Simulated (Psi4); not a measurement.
Pair of molecules, SMILES F with SMILES F, pulled apart as rigid monomers along the line of their centres of mass from the B3LYP-D3(BJ)/def2-TZVP minimum (SMILES order as in the coordinates).
Starting geometry (charge 0, multiplicity 1):
```xyz
4

F     -0.084     0.717    -0.149
H     -0.048     0.551     0.767
F      0.356    -0.066     2.415
H      1.031    -0.703     2.412
```

The numbers are results of SAPT0/jun-cc-pV(D+d)Z in Psi4, not measurements.

| H2···F3 (Å) | electrostatics (kJ/mol) | exchange (kJ/mol) | induction (kJ/mol) | dispersion (kJ/mol) | total |
|---|---|---|---|---|---|
| 1.63 | -43.1 | 49.9 | -16.7 | -6.0 | -15.8 |
| 1.81 | -31.3 | 24.4 | -8.8 | -3.7 | -19.4 |
| 2.08 | -20.8 | 8.2 | -3.5 | -1.8 | -18.0 |
| 2.53 | -11.7 | 1.3 | (withheld) | -0.6 | -12.0 |
| 3.25 | -5.7 | 0.1 | -0.2 | (withheld) | -6.0 |

### Question
Some entries are withheld; supply them.

### Answer

- 2.53, induction (kJ/mol): -0.9
- 3.25, dispersion (kJ/mol): -0.2
